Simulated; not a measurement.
**How the Voigt–Reuss–Hill bulk modulus of graphite moves with the method**

No measured value is used here. In graphite the Voigt and Reuss bounds lie far apart (293 and 28 GPa in LDA), so their mean, tabulated here, mostly reflects the stiff layers. A single crystal under hydrostatic pressure follows the much lower Reuss value.

| level (code) | value (GPa) | cell (Å³/atom) |
|---|---|---|
| LDA | 160 | 8.61 |
| PBE | 107 | 11.49 |
| PBE-D3(BJ) | [?] | 8.87 |
| PBE-D4 | 158 | 8.73 |
| r²SCAN | [?] | 9.22 |
| r²SCAN-D4 | 161 | 8.80 |
| r²SCAN+rVV10 | 165 | 8.72 |

**Question.** Complete the blanks.

**Answer.** 
- PBE-D3(BJ), value (GPa): 151
- r²SCAN, value (GPa): 147

LDA: LDA has no dispersion term either, though it tends to give short spacings of layers, chains or molecules. PBE, r²SCAN: the cell comes from a level without a dispersion term, which matters for the spacing of layers, chains or molecules. PBE-D3(BJ), PBE-D4, r²SCAN-D4: the dispersion coefficients are held fixed in the derivatives. Each level is taken at its own relaxed cell. Cutoffs differ between the levels. The program's density-functional and Hartree–Fock values are scalar-relativistic unless marked +SOC, with PAW data made under PBE.
